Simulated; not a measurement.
## Molecular dynamics of BH4NO

The input (input.yaml):

```yaml
crystal:
  periodic: [false, false, false]
  atoms:
    - { symbol: B, position_ang: [0.062329, -0.150021, 0.001643] }
    - { symbol: "N", position_ang: [0.120475, -0.001308, 1.411846] }
    - { symbol: H, position_ang: [-0.542563, -0.102263, 2.120897] }
    - { symbol: H, position_ang: [0.980658, 0.276118, 1.835869] }
    - { symbol: H, position_ang: [1.169556, -0.00752, -0.596109] }
    - { symbol: O, position_ang: [-1.096804, -0.341354, -0.70123] }
    - { symbol: H, position_ang: [-1.835136, -0.70062, -0.218358] }
basis:
  gaussian: { orbitals: def2-SVP }
hamiltonian:
  xc: cam_b3lyp
  dispersion: d4
md:
  timestep: 3.0
  n_steps: 40
  ensemble: nvt_nose_hoover
  temperature: 700.0
  initial_velocities: maxwell_boltzmann
  seed: 657789
  nose_hoover: { tau: 100.0, chain_length: 1 }
```

Command:

```bash
$ dft run input.yaml --threads 1 --pin off --max-ram 2048MiB --backend cpu --events-out ev --progress --plain --runs-dir out
```

It goes on from the last frame of an earlier run, with new velocities.

Output, in part (step lines, the closing report, with atoms numbered from 0):

```
md step     0: t =     0.00 fs  T =   700.0 K  F+E_penalty+E_count = -4275.75080479 eV  E_kin = 0.452410 eV  conserved = -4275.29839479 eV  (23 SCF iters)
[... lines left out ...]
Total energy: -4256.93226483 eV, -156.4393752801 hartree
Atom 0 at    -0.123186    -0.313514    -0.196557 Å, force     0.206803    -1.002422    -0.668597 eV/Å
Atom 1 at     0.893586    -0.887431     0.485366 Å, force    -0.324164     0.140780     0.639345 eV/Å
Atom 2 at   -10.857418     0.731524     7.567895 Å, force     0.012746     0.007163     0.001333 eV/Å
Atom 3 at     3.511152    11.428674    11.818524 Å, force    -0.010473    -0.008159    -0.003504 eV/Å
Atom 4 at     1.831193    -0.550558     0.325297 Å, force     0.511446     0.213824    -0.021180 eV/Å
Atom 5 at    -1.026081    -0.188599    -1.015100 Å, force    -0.496048     0.650429     0.122955 eV/Å
Atom 6 at    -4.588448    -0.501714     3.412091 Å, force     0.099689    -0.001614    -0.070353 eV/Å
Dipole moment:     0.053990     0.452055     0.801773 e Å
```

The steps, from the saved trajectory:

| time (fs) | T (K) | potential energy less start (eV) | conserved less start (meV/atom) |
| --- | --- | --- | --- |
| 0 | 700 | 0.000 | 0.00 |
| 3 | 343 | 0.616 | 55.01 |
| 6 | 680 | 0.589 | 82.33 |
| 9 | 882 | 2.383 | 357.15 |
| 12 | 1245 | 2.086 | 348.12 |
| 15 | 1189 | 1.973 | 326.92 |
| 18 | 8185 | 5.193 | 1435.65 |
| 21 | 4600 | 7.214 | 1404.66 |
| 24 | 3311 | 7.736 | 1371.56 |
| 27 | 3133 | 9.605 | 1633.43 |
| 30 | 5074 | 11.799 | 2143.37 |
| 33 | 35343 | 19.544 | 6187.37 |
| 36 | 148976 | 15.203 | 18076.71 |
| 39 | 90971 | 14.839 | 18276.11 |
| 42 | 316305 | 38.222 | 65160.75 |
| 45 | 419002 | 23.113 | 164880.49 |
| 48 | 24070 | 21.627 | 164817.52 |
| 51 | 1418 | 20.891 | 164798.38 |
| 54 | 223 | 20.406 | 164791.83 |
| 57 | 114 | 20.091 | 164789.19 |
| 60 | 77 | 19.876 | 164787.66 |
| 63 | 55 | 19.723 | 164786.82 |
| 66 | 43 | 19.605 | 164786.31 |
| 69 | 35 | 19.507 | 164785.98 |
| 72 | 30 | 19.424 | 164785.73 |
| 75 | 26 | 19.351 | 164785.55 |
| 78 | 23 | 19.287 | 164785.39 |
| 81 | 21 | 19.229 | 164785.27 |
| 84 | 19 | 19.177 | 164785.16 |
| 87 | 17 | 19.129 | 164785.07 |
| 90 | 16 | 19.086 | 164784.99 |
| 93 | 14 | 19.047 | 164784.93 |
| 96 | 13 | 19.011 | 164784.87 |
| 99 | 12 | 18.979 | 164784.83 |
| 102 | 11 | 18.949 | 164784.79 |
| 105 | 10 | 18.922 | 164784.78 |
| 108 | 9 | 18.897 | 164784.75 |
| 111 | 8 | 18.875 | 164784.77 |
| 114 | 8 | 18.854 | 164784.76 |
| 117 | 7 | 18.836 | 164784.82 |
| 120 | 6 | 18.819 | 164784.82 |

All steps were run. The conserved energy changed by up to 160000 meV per atom, so the integration failed: the time step of 3 fs is too long for the fastest motions that this run met, and the later frames carry no physical meaning.

Parted: B1–H5 1.27 → 2.04 Å, N2–H3 0.98 → 13.82 Å, N2–H4 1.00 → 16.94 Å, O6–H7 0.95 → 5.69 Å. Joined: N2–H5 2.27 → 1.01 Å. It ends as BHNO + H + H + H. Pairs count as bonded within 1.25 times the sum of covalent radii (0.12 Å more for H–H).

Last frame:

```xyz
7
Properties=species:S:1:pos:R:3
B -0.123 -0.314 -0.197
N 0.894 -0.887 0.485
H -10.857 0.732 7.568
H 3.511 11.429 11.819
H 1.831 -0.551 0.325
O -1.026 -0.189 -1.015
H -4.588 -0.502 3.412
```

Run time: 88 s on 1 thread of Arm Neoverse V1 (shared host), peak memory 0.12 GiB.
